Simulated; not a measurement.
A geometry optimisation was started from the structure below. Acetylene (intended: bonds C1–C2, C1–H3, C2–H4), all coordinates scaled by 1.25.

```xyz
4

C     -0.6979     0.0997    -0.2446
C      0.6979    -0.0997     0.2446
H     -1.9248     0.2752    -0.6745
H      1.9248    -0.2752     0.6745
```
Charge 0, spin multiplicity 3.

Method: frozen-core CCSD(T)/def2-TZVP, unrestricted as run.

Convergence was not reached. Cause: geometry relaxation stalled after 59 steps at max|allowed force component| = 8.87e-1 eV/Å: a line search along the steepest descent rejected every trial down to a displacement of 1.5e-5 Å, where the energy changed by +5.48e-5 eV against the -2.39e-5 eV the forces predict: the energy disagrees with the forces at that scale, which further steps cannot mend.

It made 59 energy evaluations.
